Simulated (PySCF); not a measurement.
Gas-phase reaction: Al(CH3)2OH = AlH + C2H5OH

Computed with PySCF and rigid-rotor harmonic-oscillator thermochemistry at 1 bar. † marks an energy on the PBE0/def2-TZVP geometry and frequencies; other levels use their own. MP2 freezes the core. 6-31G* has spherical d functions here. All species are closed-shell singlets. B3LYP is the form with VWN-RPA correlation. Al(CH3)2OH: computed as isolated molecules; such fragments, hydroxides, amides, oligomers or adducts are transient or little studied in the gas. MP2 isn't extrapolated to the basis-set limit.

```csv
level,"ΔH°(298 K), kJ"
B3LYP/def2-TZVP†,…
BLYP/def2-TZVP†,…
HF/6-31G*,…
HF/def2-TZVP†,350
MP2/def2-SVP†,380
MP2/def2-TZVPP†,409
ωB97X-V/def2-TZVP†,388
```

Q: Complete the blanks.

A: 
- B3LYP/def2-TZVP†, ΔH°(298 K), kJ: 372
- BLYP/def2-TZVP†, ΔH°(298 K), kJ: 364
- HF/6-31G*, ΔH°(298 K), kJ: 326
